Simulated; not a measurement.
Nudged elastic band run: AlH₆N

input.yaml

```yaml
crystal:
  periodic: [false, false, false]
  atoms:
    - { symbol: Al, position_ang: [0.02235, -0.03394, 0.163384] }
    - { symbol: H, position_ang: [0.014049, 0.81117, 1.543242] }
    - { symbol: H, position_ang: [1.401259, -0.070316, -0.682543] }
    - { symbol: H, position_ang: [-1.364879, -0.127763, -0.664274] }
    - { symbol: "N", position_ang: [0.067729, -1.972233, 0.959324] }
    - { symbol: H, position_ang: [-0.327473, -2.65529, 0.301887] }
    - { symbol: H, position_ang: [1.028661, -2.266438, 1.171483] }
    - { symbol: H, position_ang: [-0.473696, -2.031289, 1.830198] }
basis:
  gaussian: { orbitals: "6-31G*" }
hamiltonian:
  xc: pbe
  dispersion: d4
neb:
  order_check: false
  images: 7
  f_tol: 0.05
  max_iterations: 60
  final_atoms:
    - { symbol: Al, position_ang: [0.15039384, -0.59217252, -0.83249804] }
    - { symbol: H, position_ang: [-0.37061862, -0.38616702, 3.43793362] }
    - { symbol: H, position_ang: [1.5322865, 0.15492286, -1.13549097] }
    - { symbol: H, position_ang: [-1.25503187, -0.26782159, -1.52577113] }
    - { symbol: "N", position_ang: [0.18034227, -1.9049625, 0.38854311] }
    - { symbol: H, position_ang: [-0.62615576, -2.46760621, 0.65877893] }
    - { symbol: H, position_ang: [1.01554902, -2.21691273, 0.88459082] }
    - { symbol: H, position_ang: [-0.25876539, -0.66537928, 2.74661466] }
  initial_path:
    images:
      - { positions_ang: [[0.02235, -0.03394, 0.163384], [0.014049, 0.81117, 1.543242], [1.401259, -0.070316, -0.682543], [-1.364879, -0.127763, -0.664274], [0.067729, -1.972233, 0.959324], [-0.327473, -2.65529, 0.301887], [1.028661, -2.266438, 1.171483], [-0.473696, -2.031289, 1.830198]] }
      - { positions_ang: [[0.00805619, -0.02677295, 0.12112681], [-0.00494688, 0.60909911, 1.63346785], [1.38243364, -0.0409223, -0.70356692], [-1.36702585, -0.11193868, -0.69932537], [0.08450734, -2.00450612, 0.89594162], [-0.33166835, -2.7120593, 0.26960826], [0.94523184, -2.28011746, 1.27323201], [-0.34858793, -1.77888129, 1.83221672]] }
      - { positions_ang: [[-0.00623761, -0.01960591, 0.07886962], [-0.02394276, 0.40702822, 1.72369371], [1.36360828, -0.0115286, -0.72459084], [-1.3691727, -0.09611436, -0.73437674], [0.10128568, -2.03677925, 0.83255925], [-0.33586371, -2.7688286, 0.23732953], [0.86180268, -2.29379693, 1.37498103], [-0.22347987, -1.52647358, 1.83423545]] }
      - { positions_ang: [[-0.02053142, -0.01243886, 0.03661243], [-0.04293863, 0.20495733, 1.81391956], [1.34478292, 0.0178651, -0.74561476], [-1.37131955, -0.08029003, -0.76942811], [0.11806402, -2.06905237, 0.76917687], [-0.34005906, -2.82559791, 0.20505079], [0.77837352, -2.30747639, 1.47673004], [-0.0983718, -1.27406587, 1.83625417]] }
      - { positions_ang: [[-0.03482522, -0.00527181, -0.00564476], [-0.06193451, 0.00288644, 1.90414542], [1.32595756, 0.0472588, -0.76663868], [-1.3734664, -0.06446571, -0.80447948], [0.13484236, -2.10132549, 0.7057945], [-0.34425441, -2.88236721, 0.17277205], [0.69494436, -2.32115586, 1.57847906], [0.02673626, -1.02165816, 1.83827289]] }
      - { positions_ang: [[0.01147954, -0.15199699, -0.21235808], [-0.13910554, -0.09437692, 2.28759247], [1.3775398, 0.07417481, -0.85885175], [-1.34385776, -0.11530468, -0.98480239], [0.14621734, -2.05223474, 0.62648165], [-0.41472975, -2.77867696, 0.29427377], [0.77509552, -2.29509508, 1.405007], [-0.04463915, -0.93258844, 2.06535834]] }
      - { positions_ang: [[0.05778431, -0.29872217, -0.4190714], [-0.21627657, -0.19164029, 2.67103952], [1.42912203, 0.10109083, -0.95106482], [-1.31424913, -0.16614365, -1.1651253], [0.15759232, -2.003144, 0.5471688], [-0.48520509, -2.67498671, 0.41577549], [0.85524669, -2.2690343, 1.23153494], [-0.11601456, -0.84351872, 2.29244378]] }
      - { positions_ang: [[0.10408907, -0.44544734, -0.62578472], [-0.29344759, -0.28890366, 3.05448657], [1.48070427, 0.12800685, -1.0432779], [-1.2846405, -0.21698262, -1.34544822], [0.1689673, -1.95405325, 0.46785596], [-0.55568043, -2.57129646, 0.53727721], [0.93539786, -2.24297351, 1.05806288], [-0.18738997, -0.754449, 2.51952922]] }
      - { positions_ang: [[0.15039384, -0.59217252, -0.83249804], [-0.37061862, -0.38616702, 3.43793362], [1.5322865, 0.15492286, -1.13549097], [-1.25503187, -0.26782159, -1.52577113], [0.18034227, -1.9049625, 0.38854311], [-0.62615576, -2.46760621, 0.65877893], [1.01554902, -2.21691273, 0.88459082], [-0.25876539, -0.66537928, 2.74661466]] }
```

Run as:

```bash
$ dft run input.yaml --threads 1 --pin off --max-ram 2048MiB --backend cpu --events-out ev --progress --plain --runs-dir out
```

Output, in part (warnings, iteration lines, the closing report on the highest movable image, with atoms numbered from 0):

```
NEB end point (image 0): max|allowed force component| = 1.331e-2 eV/Å (the criterion of neb.relax_end_points is 1.000e-2)
NEB end point (image 8): max|allowed force component| = 3.102e-2 eV/Å (the criterion of neb.relax_end_points is 1.000e-2)
NEB iter   1: max|band force component| = 5.082e0 eV/Å  barrier→ = 3.3410 eV  barrier← = 2.7786 eV  Δτ_max = 0.2000 Å  (211 SCF iters)
NEB iter   2: max|band force component| = 2.713e0 eV/Å  barrier→ = 2.2301 eV  barrier← = 1.6677 eV  Δτ_max = 0.2000 Å  (167 SCF iters)
NEB iter   3: max|band force component| = 1.741e0 eV/Å  barrier→ = 1.5188 eV  barrier← = 0.9564 eV  Δτ_max = 0.2000 Å  (158 SCF iters)
NEB iter   4: max|band force component| = 1.812e0 eV/Å  barrier→ = 1.8035 eV  barrier← = 1.2410 eV  Δτ_max = 0.1030 Å  (151 SCF iters)
NEB iter   5: max|band force component| = 1.069e0 eV/Å  barrier→ = 1.5175 eV  barrier← = 0.9550 eV  Δτ_max = 0.1021 Å  (147 SCF iters)
NEB iter   6: max|band force component| = 9.343e-1 eV/Å  barrier→ = 1.3698 eV  barrier← = 0.8073 eV  Δτ_max = 0.0998 Å  (146 SCF iters)
NEB iter   7: max|band force component| = 5.079e-1 eV/Å  barrier→ = 1.2532 eV  barrier← = 0.6907 eV  Δτ_max = 0.1004 Å  (142 SCF iters)
NEB iter   8: max|band force component| = 7.699e-1 eV/Å  barrier→ = 1.2184 eV  barrier← = 0.6559 eV  CI = image 3  Δτ_max = 0.1000 Å  (134 SCF iters)
NEB iter   9: max|band force component| = 4.876e-1 eV/Å  barrier→ = 1.3252 eV  barrier← = 0.7628 eV  CI = image 3  Δτ_max = 0.1995 Å  (142 SCF iters)
NEB iter  10: max|band force component| = 8.692e-1 eV/Å  barrier→ = 1.3260 eV  barrier← = 0.7636 eV  CI = image 3  Δτ_max = 0.0989 Å  (144 SCF iters)
NEB iter  11: max|band force component| = 1.522e-1 eV/Å  barrier→ = 1.3380 eV  barrier← = 0.7756 eV  CI = image 3  Δτ_max = 0.0417 Å  (144 SCF iters)
NEB iter  12: max|band force component| = 1.081e-1 eV/Å  barrier→ = 1.3333 eV  barrier← = 0.7708 eV  CI = image 3  Δτ_max = 0.0739 Å  (139 SCF iters)
NEB iter  13: max|band force component| = 9.708e-2 eV/Å  barrier→ = 1.3294 eV  barrier← = 0.7669 eV  CI = image 3  Δτ_max = 0.0547 Å  (140 SCF iters)
NEB iter  14: max|band force component| = 1.008e-1 eV/Å  barrier→ = 1.3286 eV  barrier← = 0.7661 eV  CI = image 3  Δτ_max = 0.0195 Å  (137 SCF iters)
NEB iter  15: max|band force component| = 3.114e-2 eV/Å  barrier→ = 1.3284 eV  barrier← = 0.7660 eV  CI = image 3  Δτ_max = 0.0000 Å  (276 SCF iters)
Total energy: -8177.11548763 eV, -300.5034515224 hartree
Atom 0 at     0.036632    -0.356880    -0.064586 Å, force    -0.006026    -0.006156     0.010218 eV/Å
Atom 1 at    -0.244582     0.071855     1.716487 Å, force     0.003860    -0.001112    -0.006441 eV/Å
Atom 2 at     1.450226     0.283938    -0.453940 Å, force     0.004225     0.003086    -0.000228 eV/Å
Atom 3 at    -1.354862    -0.083818    -0.806162 Å, force    -0.003066     0.001905    -0.001340 eV/Å
Atom 4 at     0.149482    -2.062875     0.813740 Å, force     0.014397     0.020710     0.000514 eV/Å
Atom 5 at    -0.604217    -2.752135     0.765808 Å, force     0.002113    -0.009600     0.000732 eV/Å
Atom 6 at     1.044970    -2.529032     0.977246 Å, force    -0.008845    -0.012957    -0.002024 eV/Å
Atom 7 at    -0.109648    -0.917152     1.674108 Å, force    -0.006658     0.004124    -0.001432 eV/Å
Dipole moment:     0.047579    -0.483549     0.134054 e Å
```

The forces met the threshold. A vibrational analysis at the climbing image gives one clearly imaginary mode, 1126i cm⁻¹: a first-order saddle point. The orbitals stay closed-shell, which can raise the energy where a bond breaks towards radicals; this wasn't checked here.

Final band (atoms are numbered from 1 in the order of the input):

```tsv
image	path coordinate (Å)	energy (kJ/mol)	Al1–H2 (Å)	N5–H8 (Å)	H2–H8 (Å)
0	0.00	0.0	1.62	1.03	2.90
1	0.74	1.7	1.62	1.03	2.75
2	1.47	26.6	1.65	1.04	1.87
3	2.21	128.2	1.85	1.46	1.00
4	2.91	74.1	2.37	2.19	0.77
5	3.61	57.9	2.94	2.74	0.75
6	4.31	55.8	3.56	2.91	0.75
7	5.01	54.9	3.96	2.80	0.75
8	5.71	54.3	4.31	2.70	0.75
```

Run time: 120 s on 1 thread of Arm Neoverse V2, with other jobs on the host, peak memory 0.092 GiB.
